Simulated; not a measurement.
C3H5ClO can be A, `C/C=C(\O)Cl`, or B, `C/C(O)=C/Cl`.

Computed with an electronic-structure code on PBE0-D4/def2-TZVP structures; ΔE is electronic, products minus reactants. CBS: MP2 limit from def2 TZ/QZ plus the TZ coupled-cluster correction, frozen cores. Double bonds are as drawn, so ΔE can hold a change between cis and trans. Functionals use def2-TZVPP. B3LYP here is the variant with VWN-RPA as its local correlation; programs differ in this. One conformer a species, not always the lowest.

Question: Which isomer does CCSD(T)/CBS put lower? Give the gap. (An estimate is asked.)

Answer: The calculation gave: B, by 4.7 kcal/mol.

Question: Give E(B) − E(A) in kcal/mol with PBE0-D4, ωB97M-V, PBE-D4, MP2/def2-TZVPP, CCSD/def2-TZVPP, HF/def2-TZVPP, B3LYP. (An estimate is asked.)

Answer: Computed: PBE0-D4 -4.7, ωB97M-V -4.7, PBE-D4 -4.4, MP2/def2-TZVPP -4.6, CCSD/def2-TZVPP -4.7, HF/def2-TZVPP -5.2, B3LYP -4.5. None reverses the order clearly.

Largest T1 diagnostic: 0.012.

Wall times of runs on species here (10 atoms): PBE-D4/def2-TZVPP single point (2 runs), 1.6 to 2.2 s each; PBE0-D4/def2-TZVP vibrational analysis, 89 s. They ran on 4 threads of Arm Neoverse V1 or Intel Xeon 6975P-C. The hosts were shared, and the program was a development build.
